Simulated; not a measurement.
Basis-set extrapolation for `C=C=C(C)C` (PBE0-D4/def2-TZVP geometry, frozen core). Multiplicity 1, RHF reference.

```
                      def2-TZVPP   def2-QZVPP
                 HF  -194.013199  -194.021935
    MP2 correlation    -0.824981    -0.876742
CCSD(T) correlation    -0.909488      not run
```

Energies in hartree. Use E(X) = E(∞) + A·exp(−7.88·√X) for Hartree–Fock and E(X) = E(∞) + B·X^(−2.97) for correlation, with X = 3 and 4, and add CCSD(T) minus MP2 of the smaller set to the MP2 limit.

Problem. What is the CCSD(T) energy at the basis-set limit?

Solution. HF limit: -194.021935 + (-0.008736) × 0.13774 = -194.02314. MP2 limit: -0.876742 + (-0.051761) × 0.74074 = -0.91508. Higher-order term: -0.909488 − (-0.824981) = -0.08451. Total: -195.02273 hartree, 262.7 kJ/mol below CCSD(T)/def2-TZVPP.

Wall times of runs on this molecule (13 atoms): PBE0-D4/def2-TZVPP single point, 2.9 s; CCSD(T)/def2-TZVPP single point, 3.2 min. They ran on 4 threads of Arm Neoverse V1. The hosts were shared, so the times are rough. The program was a development build.
